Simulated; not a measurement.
Input file:

```yaml
crystal:
  periodic: [false, false, false]
  atoms:
    - {symbol: As, position_ang: [0.000071, -0.000017, -0.021177]}
    - {symbol: H, position_ang: [1.878505, 0.017985, 0.530959]}
    - {symbol: H, position_ang: [-0.957081, 1.620009, 0.520184]}
    - {symbol: H, position_ang: [-0.926681, -1.636710, 0.522941]}
basis:
  gaussian: {orbitals: def2-mTZVP}
total_charge: 1
magnetization: {spin_polarized: false, initial_magnetization: 1}
correlation: {method: sc_nevpt2, electrons: outside_noble_gas, active_space: {window: {electrons: 2, orbitals: 1}}}
```

```sh
$ dft run in.yaml --threads 1 --pin off --events-out ev --progress --plain --max-ram 2393MiB
```

(1) How does this run end?

Results:

(1) Stopped by an error. The input was made wrong on purpose (impossible active window), so the run isn't a sound calculation of what was asked.
```
484 factors; integrals over basis functions are off by at most 4.5e-4 eV
mean field evaluation 1: about -60829.5461 eV, gradient 8.2e0 eV
mean field evaluation 2: about -60829.5460 eV, gradient 8.2e0 eV
mean field evaluation 4: about -60829.9346 eV, gradient 1.3e0 eV
mean field evaluation 8: about -60829.9478 eV, gradient 1.3e-3 eV
mean field -60829.94780283 eV, -2235.4593497344 hartree, gradient 1.2e-6 eV, S^2 0.750000; 0 other end points of the search recorded, 0 dependent functions left out
reference -60829.94780283 eV, -2235.4593497344 hartree; 18, 17 occupied and 27, 28 virtual orbitals, 484 factors
Error: 2 electrons in 1 orbitals form no window around the highest filled level of the reference
```

The calculation behind this (4 atoms in its input) lasted 2 s of wall time on one thread of Intel Xeon at 2.5 GHz. The host was shared, and the program was a development build.
